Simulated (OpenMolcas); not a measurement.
# quartet BH3O−, step by step, part 2 of 2

OpenMolcas 26.06. The steps go on from the part before.

### 5 A single-point energy at SC-NEVPT2(3,3)/STO-3G (run 4)

Contents of step4.input:

```
&GATEWAY
  BASLIB = $CurrDir
  COORD
  5
  bohr
  B     -1.05550653    -0.44257386     0.34075541
  O      0.48210693     1.99303745     0.52953905
  H      0.06364598    -2.28152304     1.38902429
  H     -1.55592490    -1.00180051    -1.93254732
  H      2.06567852     1.73285996    -0.32679034
  BASIS = STO-3G
  GROUP = NoSym

&SEWARD

&RASSCF
  FILEORB = $CurrDir/step2.RasOrb
  SPIN = 4
  NACTEL = 3 0 0
  INACTIVE = 7
  RAS2 = 3
  ORBLISTING = Nothing

&CASPT2
  SC-NEVPT2
  FROZEN = 2
```

The basis set STO-3G is read from a file made from the Basis Set Exchange's data (not shown).

Launch:

```bash
$ export MOLCAS_MEM=1860
$ pymolcas step4.input > step4.log
```

Output:

```text
--- Start Module: gateway ---

                                              &GATEWAY

                       available to each process: 1.9 GB of memory, 1 thread

 Basis Set     1 Label: B.STO-3G
 Basis set is read from library:.
 basistype.tbl is not found

 Basis Set     2 Label: O.STO-3G
 Basis set is read from library:.
 basistype.tbl is not found

 Basis Set     3 Label: H.STO-3G
 Basis set is read from library:.
 basistype.tbl is not found

++    Symmetry information:
      ---------------------

                    Character Table for C1

                             E
                    a        1  x, y, xy, Rz, z, xz, Ry, yz, Rx, I
--

++    Basis set information:
      ----------------------

      Basis set label: B.STO-3G.........

      Electronic valence basis set:
      ------------------
      Associated Effective Charge   5.000000 au
      Associated Actual Charge      5.000000 au
      Nuclear Model: Point charge

      Shell  nPrim  nBasis  Cartesian Spherical Contaminant
         s       6       2        X
         p       3       1        X

      Basis set label: O.STO-3G.........

      Electronic valence basis set:
      ------------------
      Associated Effective Charge   8.000000 au
      Associated Actual Charge      8.000000 au
      Nuclear Model: Point charge

      Shell  nPrim  nBasis  Cartesian Spherical Contaminant
         s       6       2        X
         p       3       1        X

      Basis set label: H.STO-3G.........

      Electronic valence basis set:
      ------------------
      Associated Effective Charge   1.000000 au
      Associated Actual Charge      1.000000 au
      Nuclear Model: Point charge

      Shell  nPrim  nBasis  Cartesian Spherical Contaminant
         s       3       1        X
--

++    Molecular structure info:
      -------------------------

                    ************************************************
                    **** Cartesian Coordinates / bohr, angstrom ****
                    ************************************************

     Center  Label                x              y              z                     x              y              z
        1      B1              -1.055507      -0.442574       0.340755             -0.558550      -0.234200       0.180320
        2      O2               0.482107       1.993037       0.529539              0.255120       1.054670       0.280220
        3      H3               0.063646      -2.281523       1.389024              0.033680      -1.207330       0.735040
        4      H4              -1.555925      -1.001801      -1.932547             -0.823360      -0.530130      -1.022660
        5      H5               2.065679       1.732860      -0.326790              1.093110       0.916990      -0.172930

                    ***************************************
                    *    InterNuclear Distances / bohr    *
                    ***************************************

               1 B1            2 O2            3 H3            4 H4            5 H5
    1 B1       0.000000
    2 O2       2.886537        0.000000
    3 H3       2.394390        4.380147        0.000000
    4 H4       2.393963        4.380011        3.910695        0.000000
    5 H5       3.862632        1.818981        4.802856        4.813817        0.000000

                    *******************************************
                    *    InterNuclear Distances / angstrom    *
                    *******************************************

               1 B1            2 O2            3 H3            4 H4            5 H5
    1 B1       0.000000
    2 O2       1.527490        0.000000
    3 H3       1.267057        2.317874        0.000000
    4 H4       1.266831        2.317802        2.069451        0.000000
    5 H5       2.044017        0.962563        2.541562        2.547362        0.000000

                    **************************************
                    *    Valence Bond Angles / degree    *
                    **************************************
                          Atom centers                 Phi
                      2 O2       1 B1       3 H3       111.74
                      2 O2       1 B1       4 H4       111.75
                      3 H3       1 B1       4 H4       109.51
                      1 B1       2 O2       5 H5       108.20

           ***************************************************************
           *              Valence Dihedral Angles / degree               *
           ***************************************************************
                    Atom centers                       Phi1     Phi2     Theta
           3 H3       1 B1       2 O2       5 H5        111.74   108.20    61.11
           4 H4       1 B1       2 O2       5 H5        111.75   108.20   -62.00
--

            Nuclear Potential Energy             28.05131314 au

--- Stop Module: gateway /rc=_RC_ALL_IS_WELL_ ---

--- Start Module: seward ---

                                              &SEWARD

                       available to each process: 1.9 GB of memory, 1 thread

               SEWARD will generate:
                  Multipole Moment integrals up to order  2
                  Kinetic Energy integrals
                  Nuclear Attraction integrals (point charge)
                  One-Electron Hamiltonian integrals
                  Velocity integrals
                  Orbital angular momentum around ( -0.1109   0.8473   0.3778 )
                  Velocity quadrupole around ( -0.1109   0.8473   0.3778 )
                  Two-Electron Repulsion integrals

                   Integrals are discarded if absolute value <: 1.00E-14
                   Integral cutoff threshold is set to       <: 1.00E-16

            Nuclear Potential Energy             28.05131314 au

      Basis set specifications :
      Symmetry species         a
      Basis functions           13

--- Stop Module: seward /rc=_RC_ALL_IS_WELL_ ---

--- Start Module: rasscf ---

                                              &RASSCF

                       available to each process: 1.9 GB of memory, 1 thread

      Header of the ONEINT file:
      --------------------------

      OrdInt status: non-squared

      Cartesian coordinates in angstrom:
      -----------------------------------------------------
      No.  Label        X            Y            Z
      -----------------------------------------------------
       1   B1        -0.55855000  -0.23420000   0.18032000
       2   O2         0.25512000   1.05467000   0.28022000
       3   H3         0.03368000  -1.20733000   0.73504000
       4   H4        -0.82336000  -0.53013000  -1.02266000
       5   H5         1.09311000   0.91699000  -0.17293000
      -----------------------------------------------------
      Nuclear repulsion energy =   28.05131314

++    Wave function specifications:
      -----------------------------

      Number of closed shell electrons          14
      Number of electrons in active shells       3
      Max number of holes in RAS1 space          0
      Max nr of electrons in RAS3 space          0
      Number of inactive orbitals                7
      Number of active orbitals                  3
      Number of secondary orbitals               3
      Spin quantum number                      1.5
      State symmetry                             1
--

++    Orbital specifications:
      -----------------------

      Symmetry species                           1
                                                 a
      Frozen orbitals                            0
      Inactive orbitals                          7
      Active orbitals                            3
      RAS1 orbitals                              0
      RAS2 orbitals                              3
      RAS3 orbitals                              0
      Secondary orbitals                         3
      Deleted orbitals                           0
      Number of basis functions                 13
--

++    CI expansion specifications:
      ----------------------------

      Number of CSFs                             1
      Number of determinants                     1
      Number of root(s) required                 1
      Root chosen for geometry opt.              1
      CI root used                               1

      highest root included in the CI            1
      max. size of the explicit Hamiltonian      1
--

++    Optimization specifications:
      ----------------------------

      RASSCF algorithm: Conventional
      Maximum number of macro iterations       200
      Maximum number of SX iterations          100
      Threshold for RASSCF energy            1.000E-08
      Threshold for max MO rotation          1.000E-01
      Threshold for max BLB element          1.000E-04
      Level shift parameter                  5.000E-01
      Make Quasi-Newton update
--

      The MO-coefficients are taken from the file:
      step2.RasOrb
      Title: RASSCF average (pseudo-natural) orbitals

      Total molecular charge   -1.00

      ************************************************************************************************************************
      *                                            Wave function control section                                             *
      ************************************************************************************************************************

                                         RASSCF iterations: Energy and convergence statistics
                                         ----------------------------------------------------

          iter iter root      energy       change     param      element    value   shift minimum  type update hh:mm:ss
 Nr of preliminary CI iterations:   1
        1   1    2    1   -99.37704727    0.00E+00  -1.01E-06    6   8 1  5.47E-07   0.22   0.00    SX    NO    0:00:00
        2   1    2    1   -99.37704727   -2.17E-12  -8.53E-07    6   8 1  4.61E-07   0.22   0.00    SX    NO    0:00:00
        3   1    2    1   -99.37704727   -1.49E-12  -7.36E-07    6   8 1  3.98E-07   0.22   0.00    SX    NO    0:00:00
        4   1    2    1   -99.37704727   -1.08E-12  -6.37E-07    6   8 1  3.44E-07   0.22   0.00    SX    NO    0:00:00
      Convergence after  4 iterations
        5   1    2    1   -99.37704727   -5.40E-13  -6.37E-07    6   8 1  2.98E-07   0.22   0.00    SX    NO    0:00:00

      ************************************************************************************************************************
                                                      Wave function printout:
                       occupation of active orbitals, and spin coupling of open shells (u,d: Spin up or down)
      ************************************************************************************************************************

      Note: transformation to natural orbitals
      has been made, which may change the order of the CSFs.

      printout of CI-coefficients larger than  0.05 for root  1
      energy=     -99.377047
      conf/sym  111     Coeff  Weight
             1  uuu   1.00000 1.00000

      Natural orbitals and occupation numbers for root  1
      sym 1:   1.000000   1.000000   1.000000

      ************************************************************************************************************************
      *                                                    Final results                                                     *
      ************************************************************************************************************************

++    Final optimization conditions:
      ------------------------------

      Average CI energy                             -99.37704727
      RASSCF energy for state  1                    -99.37704727
      Super-CI energy                                -0.00000000
      RASSCF energy change                           -0.00000000
      Max change in MO coefficients              -6.407E-07
      Max non-diagonal density matrix element    -6.371E-07
      Maximum BLB matrix element                  2.976E-07
      (orbital pair   6,   8 in symmetry   1)
      Norm of electronic gradient            4.125E-07
--

      Final state energy(ies):
      ------------------------

::    RASSCF root number  1 Total energy:    -99.37704727
      Von Neumann Entropy (Root   1) =  1.50000

      Mulliken population analysis for root number:  1
      -----------------------------------------------

++    Molecular charges:
      ------------------

      Mulliken charges per centre
      ---------------------------

                B1      O2      H3      H4      H5
      Total    5.1501  8.1153  1.2347  1.2347  1.2652

      N-E     -0.1501 -0.1153 -0.2347 -0.2347 -0.2652

      Total electronic charge=   17.000000

      Total            charge=   -1.000000
--

      Expectation values of various properties for root number:  1
      -----------------------------------------------------------

++    Molecular properties:
      ---------------------

      Charge (e):
                      =   -1.0000
      Dipole Moment (debye):
      Origin of the operator (angstrom)=   -0.0587    0.4484    0.1999
                   X= -5.7207E-02               Y=  2.5740E+00               Z=  1.0092E+00           Total=  2.7654E+00
      Center of Charge (angstrom)
                     X=   -0.04679642               Y=   -0.08750270               Z=   -0.01019640
      Quadrupole Moment (debye*angstrom):
      Origin of the operator (angstrom)=   -0.0587    0.4484    0.1999
                  XX= -1.6720E+01              XY= -2.3258E+00              XZ=  1.6122E-01              YY= -1.8086E+01
                  YZ= -2.4671E-01              ZZ= -1.4673E+01
      In traceless form (debye*angstrom)
                  XX= -3.4088E-01              XY= -3.4888E+00              XZ=  2.4183E-01              YY= -2.3895E+00
                  YZ= -3.7006E-01              ZZ=  2.7304E+00
--

      Mulliken spin population analysis for root number:  1
      ---------------------------------------------------

++    Molecular charges:
      ------------------

      Mulliken spin population per centre
      ---------------------------

                B1      O2      H3      H4      H5
      Total    1.0553  1.3029  0.0209  0.0209  0.5999

      Total electronic spin=    3.000000
--

      Average orbitals are written to the RASORB file
      Natural orbitals for root   1 are written to the RASORB.1 file
      Spin density orbitals for root   1 are written to the SPDORB.1 file

--- Stop Module: rasscf /rc=_RC_ALL_IS_WELL_ ---

--- Start Module: caspt2 ---

                                              &CASPT2

                       available to each process: 1.9 GB of memory, 1 thread

 ###############################################################################
 ###    WARNING: User changed nr of frozen orbitals.                         ###
 ###############################################################################

++    Wave function specifications:
      -----------------------------

      Number of closed shell electrons          10
      Number of electrons in active shells       3
      Max number of holes in RAS1 space          0
      Max number of electrons in RAS3 space      0
      Number of inactive orbitals                5
      Number of active orbitals                  3
      Number of secondary orbitals               3
      Spin quantum number                      1.5
      State symmetry                             1
      Number of CSFs                             1
      Number of CASSCF root(s) available         1
      NEVPT2 state passed to geometry opt.       1
      A file JOBMIX will be created
      This is a high spin open shell RHF reference function
--

++    Orbital specifications:
      -----------------------

      Symmetry species                           1
                                                 a
      Frozen orbitals                            2
      Inactive orbitals                          5
      Active orbitals                            3
      Secondary orbitals                         3
      Deleted orbitals                           0
      Number of basis functions                 13
--

++    NEVPT2 specifications:
      ----------------------

      Type of calculation                        SS-NEVPT2
      Internal contraction for energies          partially and strongly contracted
                                                 (PC-NEVPT2 and SC-NEVPT2)
      Denominator threshold for SC-NEVPT2        1.00E-09
      Fock operator                              state-specific
      0th-order Hamiltonian                      DYALL
      IPEA shift                                 0.00
      Real shift                                 0.00
      Imaginary shift                            0.00
      The input orbitals will be transformed to quasi-canonical
--

--------------------------------------------------------------------------------
 Estimated memory requirements:
  POLY3 :                   250087
  RHS:                      250953
  SIGMA :                   251080
  PRPCTL:                        0
 Available workspace:    232491943

++ NEVPT2 computation for group   1

********************************************************************************
 Multi-State initialization phase begins for group   1
--------------------------------------------------------------------------------
********************************************************************************
 Compute H0 matrices for state    1
--------------------------------------------------------------------------------
--------------------------------------------------------------------------------
 H0 matrices have been computed.

********************************************************************************
  NEVPT2 EQUATION SOLUTION
--------------------------------------------------------------------------------
 ###############################################################################
 ###    Location: AixRd                                                      ###
 ###    File: LUCIEX                                                         ###
 ###    Premature abort while reading buffer from disk                       ###
 ###    End of file reached                                                  ###
 ###############################################################################

--- Stop Module: caspt2 /rc=-6 ---

.########################.
.# Non-zero return code #.
.########################.

    Timing: Wall=1.51 User=1.16 System=0.34
```

Wall time 1.8 s (1 thread of Arm Neoverse V1, shared host); peak memory 0.37 GiB.

The program stopped with an error.

### 6 A single-point energy at MRCI(3,3)/STO-3G (run 5)

Contents of step5.input:

```
&GATEWAY
BasLib = $CurrDir
Coord
5
bohr
B     -1.05550653    -0.44257386     0.34075541
O      0.48210693     1.99303745     0.52953905
H      0.06364598    -2.28152304     1.38902429
H     -1.55592490    -1.00180051    -1.93254732
H      2.06567852     1.73285996    -0.32679034
Basis = STO-3G
Group = NoSym
&SEWARD
&RASSCF
FileOrb = $CurrDir/step2.RasOrb
Spin = 4
Nactel = 3 0 0
Inactive = 7
Ras2 = 3
OrbListing = Nothing
&MOTRA
LumOrb
Frozen = 2
&GUGA
Electrons = 13
Spin = 4
Inactive = 5
Active = 3
CIAll = 1
&MRCI
SDCI
```

The basis set STO-3G is read from a file made from the Basis Set Exchange's data (not shown).

Launch:

```bash
$ export MOLCAS_MEM=1860
$ pymolcas step5.input > step5.log
```

Output (excerpt; [...] marks lines left out):

```text
[...]
      Basis functions           13
[...]
      Number of active orbitals                  3
[...]
      Spin quantum number                      1.5
[...]
      Active orbitals                            3
[...]
      Number of CSFs                             1
[...]
      Number of root(s) required                 1
[...]
      Convergence after  4 iterations
[...]
      Natural orbitals and occupation numbers for root  1
      sym 1:   1.000000   1.000000   1.000000
      ************************************************************************************************************************
      *                                                    Final results                                                     *
[...]
::    RASSCF root number  1 Total energy:    -99.37704727
[...]
       (But an ACPF correction will be computed)
       USE THE DEFAULT ACPF G-VALUE GFAC=  0.15384615384615385
[...]
                      CI ENERGY:   -99.44525188
[...]
                ACPF CORRECTION:    -0.00309411
[...]
      Total electronic charge=   17.000000
      Total            charge=   -1.000000
[...]
     ACPF CORRECTION:     -0.00309411
[...]
  CI State   1     Total energy:    -99.44525188     QDav:     -0.00368709     QACPF:     -0.00309411
[...]
```

Wall time 1.9 s (1 thread of Arm Neoverse V1, shared host); peak memory 0.37 GiB.

### 7 Results

The summary covers parts 1 to 2.

| quantity | value |
| --- | --- |
| run 1, UHF/STO-3G: total energy | -99.37813 Eh |
| run 1, UHF/STO-3G: HOMO energy (highest over α and β) | 10.61 eV |
| run 1, UHF/STO-3G: LUMO energy (lowest over α and β) | 16.81 eV |
| run 1, UHF/STO-3G: ⟨S²⟩ | 3.753 |
| run 2, CASSCF(3,3)/STO-3G: total energy | -99.37705 Eh |
| run 3, CASPT2(3,3)/STO-3G: total energy | -99.42502 Eh |
| run 5, MRCI(3,3)/STO-3G: total energy | -99.44525 Eh |
| run 4, SC-NEVPT2(3,3)/STO-3G | no result (crashed) |

In words: The HOMO (run 1, UHF/STO-3G) lies at positive energy, 10.61 eV: the electron is unbound at this level or held by a compact basis; values depend on the basis. Mulliken charges (run 3, CASPT2(3,3)/STO-3G) of the CASSCF density run from -0.27 on H5 to -0.12 on O2; they depend strongly on the basis. Mulliken charges (run 5, MRCI(3,3)/STO-3G) of the CASSCF density run from -0.27 on H5 to -0.12 on O2. 1 of the 5 runs did not end normally.
